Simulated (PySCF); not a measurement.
Job file and geometry (Å, from PBE0-D3(BJ)/def2-SVP) of a spin–spin coupling run on trifluoromethoxide anion ([O-]C(F)(F)F, [CF3O]-), B3LYP/pcJ-1 indirect spin-spin coupling, non-relativistic, gas phase (PySCF 2.14.0, density-fitted response routines); density fitting, a coarse starting grid and PySCF grid level 2 are the driver's defaults:

```
$ OMP_NUM_THREADS=1 python probes_run.py task.json out

{"job": {"kind": "j", "xc": "B3LYP", "basis": "pcJ-1"}, "charge": -1, "multiplicity": 1}
O     -0.256377    -0.656127    -1.173367
C     -0.021491    -0.075961    -0.131416
F      0.054196     1.337090    -0.183269
F     -0.943721    -0.256365     0.928252
F      1.197226    -0.386592     0.517072
```

**Question.** Write the output of this run.

**Answer.** 
```
coarse grid: 5432 points
cycle   1  E = -412.6428123915  dE =  6.504e-01  |g| = 1.249e+00  |ddm| = 1.966e+00
cycle   2  E = -412.1467702894  dE =  4.960e-01  |g| = 2.163e+00  |ddm| = 1.606e+00
cycle   3  E = -412.8746765728  dE = -7.279e-01  |g| = 2.868e-01  |ddm| = 1.125e+00
cycle   4  E = -412.8862126638  dE = -1.154e-02  |g| = 8.959e-02  |ddm| = 1.840e-01
cycle   5  E = -412.8872528781  dE = -1.040e-03  |g| = 2.388e-02  |ddm| = 4.791e-02
cycle   6  E = -412.8873563043  dE = -1.034e-04  |g| = 3.376e-03  |ddm| = 1.506e-02
cycle   7  E = -412.8873583134  dE = -2.009e-06  |g| = 1.753e-04  |ddm| = 1.951e-03
final grid: 57232 points
cycle   8  E = -412.9423659822  dE = -1.561e-04  |g| = 6.796e-03  |ddm| = 9.866e-03
cycle   9  E = -412.9423593721  dE =  6.610e-06  |g| = 9.637e-03  |ddm| = 6.627e-03
cycle  10  E = -412.9423719624  dE = -1.259e-05  |g| = 4.746e-04  |ddm| = 3.898e-03
cycle  11  E = -412.9423719573  dE =  5.055e-09  |g| = 4.710e-04  |ddm| = 4.443e-04
cycle  12  E = -412.9423719926  dE = -3.525e-08  |g| = 6.157e-05  |ddm| = 2.628e-04
cycle  13  E = -412.9423719932  dE = -5.905e-10  |g| = 1.197e-05  |ddm| = 3.455e-05
converged SCF energy = -412.9423719932

Indirect spin-spin couplings (Hz)
  i      j    bonds     total        FC       PSO       DSO        SD
  0 O    1 C    1     24.679    19.008     7.359    -0.189    -1.499
  0 O    2 F    2      9.375   -10.508    21.864     0.141    -2.123
  0 O    3 F    2      9.338   -10.552    21.882     0.141    -2.133
  0 O    4 F    2      9.301   -10.650    21.917     0.141    -2.108
  1 C    2 F    1   -296.716  -289.160   -18.249     1.435     9.258
  1 C    3 F    1   -296.571  -289.060   -18.215     1.435     9.270
  1 C    4 F    1   -296.852  -289.162   -18.344     1.435     9.219
  2 F    3 F    2     20.494   115.248  -130.989    -0.026    36.262
  2 F    4 F    2     20.474   115.167  -130.877    -0.028    36.212
  3 F    4 F    2     20.304   114.854  -130.751    -0.028    36.229
```

Size and cost of the density-fitted run: 135 basis functions, 9.5 s wall time on 1 thread of an Intel Xeon Platinum 8259CL, shared host; peak memory 0.5 GiB.
